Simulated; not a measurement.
Results of PBE (PAW) for hcp Sc.

Settings: plane-wave cutoff 520 eV, 24×24×12 k mesh (along the axes of the cell as run), Fermi–Dirac smearing of 0.0225 eV, scalar-relativistic PAW data made under PBE.

Computed at the level's own relaxed cell.

Hill averages of the elastic tensor: K = 54.3 GPa, G = 32.1 GPa. Volume 24.648 Å³/atom, mean atomic mass 44.956 u.

Q: Work out the density, the sound velocities of a polycrystal and the elastic Debye temperature, and Pugh's ratio at this level.

A: ρ = 1.66054 × 44.956/24.648 = 3.029 g/cm³. v_l = √[(K + 4G/3)/ρ] = 5.662 km/s and v_t = √(G/ρ) = 3.255 km/s. The mean follows from 3/v_m³ = 1/v_l³ + 2/v_t³: v_m = 3.615 km/s. Θ_D = (ħ/k_B) v_m (6π²/V)^(1/3) = 76.38 K Å s/km × 3.615 × 1.3393 Å⁻¹ = 370 K, counting all atoms of the cell. K/G = 1.69, to be set beside Pugh's rough bound of 1.75 between brittle and ductile metals.

The program is an electronic-structure code.
